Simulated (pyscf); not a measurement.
**Substitution at C: `[F][CH]([F])[O][Si]([F])([F])[F]` + `[H]` [doublet] -> `[O][Si]([F])([F])[F]` [doublet] + `[F][CH2][F]`**

Gas phase, doublet surface, charge 0. Bonds broken: O1–C7. Bonds formed: C7–H9. Optimised with ωB97X-D3(BJ)/def2-SVP in PySCF.

Transition state (Å):

```xyz
10

O      0.1261    -0.8725     0.4288
Si     0.4031    -0.1400    -0.9959
F      1.5782     0.9431    -0.9611
F     -0.9448     0.6229    -1.4414
F      0.7736    -1.2042    -2.1291
F     -0.6999    -1.0422     2.5102
C     -0.9926    -0.2268     1.5042
F     -0.4707     1.0048     1.6068
H     -2.1601     0.1114     1.9511
H     -1.6899    -0.5184     0.6555
```

One imaginary mode, 1350i cm⁻¹; descent along it reached the two sides named.

| bond | change | reactant side (Å) | saddle | product side |
|---|---|---|---|---|
| O1–C7 | breaks | 1.365 | 1.681 | 3.2 |
| C7–H9 | forms | 4.0 | 1.295 | 1.102 |

Electronic energies relative to the separated reactants (kcal/mol):

```json
[
 {"level": "ωB97X-D3(BJ)/def2-TZVP", "barrier": "57.0", "reaction energy": "+10.2", "reverse barrier": "46.8"},
 {"level": "PBE/def2-TZVP", "barrier": "43.7", "reaction energy": "+10.9", "reverse barrier": "32.8"},
 {"level": "r²SCAN/def2-TZVP", "barrier": "46.5", "reaction energy": "+9.8", "reverse barrier": "36.7"},
 {"level": "B3LYP-D3(BJ)/def2-TZVP", "barrier": "49.8", "reaction energy": "+6.3", "reverse barrier": "43.5"},
 {"level": "PBE0-D3(BJ)/def2-TZVP", "barrier": "52.3", "reaction energy": "+11.1", "reverse barrier": "41.2"},
 {"level": "M06-2X/def2-TZVP", "barrier": "58.1", "reaction energy": "+13.1", "reverse barrier": "45.1"},
 {"level": "ωB97M-D3(BJ)/def2-TZVP", "barrier": "55.7", "reaction energy": "+9.7", "reverse barrier": "46.0"},
 {"level": "HF/def2-TZVP", "barrier": "84.3", "reaction energy": "-2.3", "reverse barrier": "86.6"}
]
```

With ωB97M-D3(BJ)/def2-TZVP energies and thermal terms (ideal gas, 1 atm, RRHO with modes under 100 cm⁻¹ raised to 100, one conformer, R ln 2 for chiral ones without a mode under 150 cm⁻¹), in kcal/mol:

```tsv
T (K)	ΔH‡	ΔG‡	ΔH	ΔG
298	55.5	62.8	+13.2	+7.8
600	54.9	70.4	+11.6	+2.9
900	54.5	78.3	+10.0	-1.1
1200	54.2	86.2	+8.6	-4.6
```

This saddle turned up in a search for another step; its sides and bond changes are read from the two ends of the descent. The same reactants have a lower exit, to F–CH•–O–Si(F)(F)–F + HF (barrier +36.1 kcal/mol at ωB97M-D3(BJ)/def2-TZVP, against +55.7 kcal/mol here). One saddle was located; it need not be the lowest between these sides. The angle at the attacked C is 157°.
